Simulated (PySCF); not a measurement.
Gas-phase reaction: t-C₂H₂Cl₂ + 2 H₂ ⇌ 2 CH₃Cl

Energies from PySCF, thermal terms from the rigid-rotor harmonic-oscillator model, ideal gas at 1 bar. † marks an energy on the PBE0/def2-TZVP geometry and frequencies; other levels use their own. CCSD(T) freezes the core. 6-31G* has spherical d functions here. All species are closed-shell singlets. B3LYP is the form with VWN-RPA correlation. CCSD(T) isn't extrapolated to the basis-set limit; its ΔH°(298 K) is -166.3 kJ in def2-SVP and -169.2 kJ in def2-TZVPP. The harmonic model lacks anharmonicity and excited electronic states, which grow with temperature; levels with a mode under 35 cm⁻¹ are left out.

ΔH° and ΔS° at 298 K: B3LYP/def2-TZVP† -168 kJ, -83 J/K; BLYP/def2-TZVP† -147 kJ, -83 J/K; CCSD(T)/def2-SVP† -166 kJ, -83 J/K; HF/6-31G* -218 kJ, -80 J/K.

Q: With the heat capacities included, give log10 K (1 bar) at 600, 800, 1400, 1800, 2500 K from B3LYP/def2-TZVP†, BLYP/def2-TZVP†, CCSD(T)/def2-SVP†, HF/6-31G*.

A: 
```csv
T (K),B3LYP/def2-TZVP†,BLYP/def2-TZVP†,CCSD(T)/def2-SVP†,HF/6-31G*
600,9.9,8.0,9.8,14.4
800,5.9,4.6,5.8,9.3
1400,0.7,-0.1,0.7,2.6
1800,-0.9,-1.5,-0.9,0.6
2500,-2.4,-2.8,-2.4,-1.3
```
